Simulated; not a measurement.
The molecule NaF, closed-shell singlet (the spin of the measured ground state).

```json
[
 {"level": "SVWN5/def2-TZVPP", "bond energy D_e (kcal/mol)": "127.81", "minus measured": "13.76"},
 {"level": "PBE/def2-TZVPP", "bond energy D_e (kcal/mol)": "112.59", "minus measured": "-1.45"},
 {"level": "r2SCAN/def2-TZVPP", "bond energy D_e (kcal/mol)": "110.19", "minus measured": "-3.86"},
 {"level": "B3LYP/def2-TZVPP", "bond energy D_e (kcal/mol)": "108.93", "minus measured": "-5.12"},
 {"level": "PBE0/def2-TZVPP", "bond energy D_e (kcal/mol)": "105.53", "minus measured": "-8.52"},
 {"level": "BHLYP/def2-TZVPP", "bond energy D_e (kcal/mol)": "100.22", "minus measured": "-13.83"},
 {"level": "CAM-B3LYP/def2-TZVPP", "bond energy D_e (kcal/mol)": "111.23", "minus measured": "-2.82"},
 {"level": "wB97X-V/def2-TZVPP", "bond energy D_e (kcal/mol)": "111.11", "minus measured": "-2.94"},
 {"level": "wB97M-V/def2-TZVPP", "bond energy D_e (kcal/mol)": "111.23", "minus measured": "-2.82"},
 {"level": "B2PLYP/def2-TZVPP", "bond energy D_e (kcal/mol)": "109.59", "minus measured": "-4.46"},
 {"level": "CCSD/def2-TZVPP", "bond energy D_e (kcal/mol)": "104.52", "minus measured": "-9.53"},
 {"level": "CCSD/def2-QZVPP", "bond energy D_e (kcal/mol)": "109.22", "minus measured": "-4.82"},
 {"level": "CCSD(T)/def2-TZVPP", "bond energy D_e (kcal/mol)": "106.86", "minus measured": "-7.19"},
 {"level": "CCSD(T)/def2-QZVPP", "bond energy D_e (kcal/mol)": "112.26", "minus measured": "-1.78"}
]
```

Measured: 114.05 kcal/mol (measured D0 [from 0 K enthalpies of formation in NIST CCCBDB] plus the zero-point energy at CCSD(T)/def2-QZVPP; spin–orbit terms not removed).

The rows run from 100.22 (BHLYP/def2-TZVPP) to 127.81 kcal/mol (SVWN5/def2-TZVPP). From def2-TZVPP to def2-QZVPP CCSD(T) changes by 5.41. The 10 functionals in def2-TZVPP without D3 or D4 span 27.58, from BHLYP to SVWN5.

D_e counts from the fitted minimum to each atom's lowest state at the same level, without counterpoise. The singlet is restricted.

Correlated levels freeze the inner cores; with def2 sets outer-core shells near the valence are correlated too.

Run with an electronic-structure code (Gaussian orbitals).

The program is a code for electronic structure.
